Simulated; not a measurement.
PbI₂ (CdI2 type, P-3m1), the unnamed program at the r²SCAN+D4 level (PAW), all energies at zero smearing, with the estimated change up to a 700 eV cutoff added, with one set of potentials and settings (totals compare only within such a set). Cell of 3 atoms (1 Pb, 2 I): -26979.537 eV.

```tsv
element	reference phase	E (eV/atom)
Pb	Fm-3m, 1 atoms in the cell	-11920.9940
I	Cmce, 4 atoms in the cell	-7528.1417
```

Formation energy per atom, worked out: (-26979.537 − 1×(-11920.9940) − 2×(-7528.1417))/3 = -0.753 eV/atom (-73 kJ per mol of atoms), at 0 K, without zero-point energy or fitted corrections.

Measured, for comparison: ΔH_f (eV/atom) -0.61 [room temperature; 298 K; as given in McBride, Gordon, Reno, NASA TM-4513 (1993)] against -0.75. The calculation is for a static lattice.

The cell was relaxed with r²SCAN+D4 under the symmetry of its start; of distortions, only those at the zone centre were tested. The references are the lowest solids computed at this level, not always the standard phases. Spin–orbit coupling is left out wherever it is not named.

Potentials: the later of the program's two PAW sets.
